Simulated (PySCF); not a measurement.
**Two-dimensional NMR puzzle**

Compound of formula C$_{4}$H$_{5}$B. Correlations simulated from computed shifts and the bond graph:

HSQC (one-bond C–H):
| δH | δC |
| --- | --- |
| 6.64 | 159.8 |
| 5.27 | 124.8 |

COSY cross peaks (H two or three bonds apart, from the bond graph; peaks can be absent where the dihedral angle is near 90°):
| δH | δH |
| --- | --- |
| 6.64 | 5.27 |
| 6.55 | 5.27 |

HMBC (two and three bonds, from the bond graph):
| δH | δC |
| --- | --- |
| 6.64 | 159.8, 124.8 |
| 6.55 | 159.8, 124.8 |
| 5.27 | 159.8, 124.8 |

- PBE0-D3(BJ)/def2-SVP structure
- KT3/pcSseg-2 with gauge-including orbitals
- run in PySCF 2.14.0 with density-fitted response routines
- non-relativistic Hamiltonian, no solvent, rapidly exchanging positions averaged, single conformer

δ = σ(ref) − σ, references computed at the same level: 1H (σref 31.35) and 13C (σref 181.31) vs TMS.

Exchangeable hydrogens are left out of these lists.

Problem. Which molecule is this?

Solution. SMILES C1=CBC=C1.

Structure with atom numbers: `[BH:1]1[CH:2]=[CH:3][CH:4]=[CH:5]1`; H(Xn) means a hydrogen on atom n.

- δC 159.8 is C3/C4, an alkene CH (δH 6.64).
- δC 124.8 is C2/C5, an alkene CH (δH 5.27).
- COSY links 6.64–5.27, 6.55–5.27.

Hydrogens on boron are broadened and split by 11B (spin 3/2, 80 %) and 10B (spin 3). A carbon bonded to boron is broadened by the quadrupolar boron nucleus and is often missing from a measured spectrum. Shifts are as computed, not scaled to solution data. Of 1211 compounds with measured shifts, 218 miss one by over three times the rms of a fit or turn the order of signals round; such compounds aren't used in these exercises.

Time and hardware: the KT3/pcSseg-2 NMR shielding run behind this (10 atoms in its input) took 22 s of wall time on one thread (processor not recorded).
